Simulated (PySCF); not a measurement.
Molecule: Acetyl Chloride (ClC(C)=O, C₂H₃ClO).

Numbering as in the mapped SMILES `[CH3:1][C:2](=[O:3])[Cl:4]` (H(Xn): hydrogen on atom n).

Spin–spin couplings on one PBE0-D3(BJ)/def2-SVP geometry, PySCF 2.14, gas phase, non-relativistic, equivalent pairs averaged; isotopes 13C, 1H, 17O; basis pcJ-1.

How do the couplings (Hz) change with the functional? Times are CPU seconds on 1 thread of an Arm Neoverse V2, shared host.

## Answers


| functional | functions | 1J(C1,H(C1)) | 1J(C1,C2) | 1J(C2,O3) | 2J(H(C1),H(C1)) | 2J(C2,H(C1)) | 2J(C1,O3) | 3J(O3,H(C1)) | core-s |
| --- | --- | --- | --- | --- | --- | --- | --- | --- | --- |
| HF | 142 | 168.9 | 97.0 | -28.9 | -32.2 | -25.5 | 3.2 | -8.7 | 6.4 |
| LDA | 142 | 106.6 | 43.6 | 32.3 | -9.4 | -3.7 | 0.1 | -0.8 | 5.8 |
| PBE | 142 | 127.9 | 54.9 | 30.6 | -13.5 | -5.5 | -0.3 | -1.2 | 9.7 |
| KT2 | 142 | 135.1 | 43.5 | 37.9 | -18.4 | -6.8 | 0.7 | -1.3 | 10 |
| PBE0 | 142 | 131.9 | 59.9 | 24.5 | -15.8 | -7.6 | -0.6 | -1.8 | 12 |
| B97-2 | 142 | 126.0 | 59.7 | 24.1 | -13.6 | -6.9 | -0.5 | -1.7 | 11 |
| CAM-B3LYP | 142 | 137.4 | 62.2 | 23.5 | -15.7 | -6.9 | -1.0 | -1.9 | 15 |
